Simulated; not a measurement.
Input file for the program: R-RI-MP2/aug-cc-pVTZ on CH4O (SMILES CO) with ghost functions, monomers drawn apart or pushed together. Files ending in .json are basis or fitting sets from the Basis Set Exchange.

Input:
```yaml
crystal:
  periodic: [false, false, false]
  atoms:
    - {symbol: C, position_ang: [0.56061858, -0.27753152, -0.17024474]}
    - {symbol: O, position_ang: [-0.53156918, -0.25314928, 0.75536856]}
    - {symbol: H, position_ang: [0.20021335, -0.23209696, -1.20030305]}
    - {symbol: H, position_ang: [1.07562891, -1.22291512, -0.01576277]}
    - {symbol: H, position_ang: [1.26091662, 0.54109299, 0.01286204]}
    - {symbol: H, position_ang: [-1.01019897, 0.57794457, 0.66183339]}
basis:
  gaussian:
    orbitals: aug-cc-pVTZ
    fitting: {mean_field: def2-universal-JKFIT, correlation: aug-cc-pVTZ-RIFIT.json}
    ghost_atoms:
      - {symbol: Br, position_ang: [0.88722142, -0.42068282, 3.94102864]}
      - {symbol: H, position_ang: [0.19486929, -0.38687923, 2.65760185]}
magnetization: {spin_polarized: false}
correlation: {method: mp2, electrons: outside_noble_gas}
scf: {lower_state_search: off}
```

### Question
What total energy does the run end on?

### Answer
-115.5292 hartree.
